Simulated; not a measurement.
HgI₂ (Cmc2₁, No. 36) was calculated with HSE06 (PAW).

Numerical settings: plane-wave cutoff 460 eV, 6×6×2 k mesh (along the axes of the cell as run), Fermi–Dirac smearing 0.01 eV, scalar-relativistic PAW data made under PBE.

Cell (relaxed with PBEsol):

HgI$_{2}$ is modelled in the orthorhombic space group Cmc2₁ (No. 36), Pearson symbol oS12. Lattice parameters: a = 4.701 Å, b = 7.327 Å, c = 13.452 Å, α = β = γ = 90.00°. Hg on 4a is coordinated by 2 I at 2.660–2.664 Å and 4 I at 3.392–3.404 Å (octahedral). I1 on 4a sees 1 Hg at 2.660 Å and 2 Hg at 3.404 Å (trigonal pyramidal). I2 on 4a has 1 Hg at 2.664 Å and 2 Hg at 3.392 Å (trigonal pyramidal). (Neighbours: up to the widest gap in distance over summed covalent radii, below 1.35, at either atom; cation-cation and far metal-metal contacts left out.)
(The calculation used a cell of 6 atoms; values per cell refer to that cell.)

Problem. Estimate the band gap and smallest direct gap on the k points sampled that the calculation returns.

Solution. 
- band gap = 2.73 eV
- smallest direct gap on the k points sampled = 3.01 eV

Note: the cell comes from a level without a dispersion term, which matters for the spacing of layers, chains or molecules; cell and atoms aren't relaxed at this level (largest force component 0.08 eV/Å, pressure 1.3 GPa); the cell has widely spaced layers and the level no dispersion term, so their spacing and the moduli can rest on weak binding.

Spin–orbit coupling is not included; with these elements it can move the gap by several tenths of an eV or more.

Static lattice: no zero-point or thermal effects.

The program is an electronic-structure code.
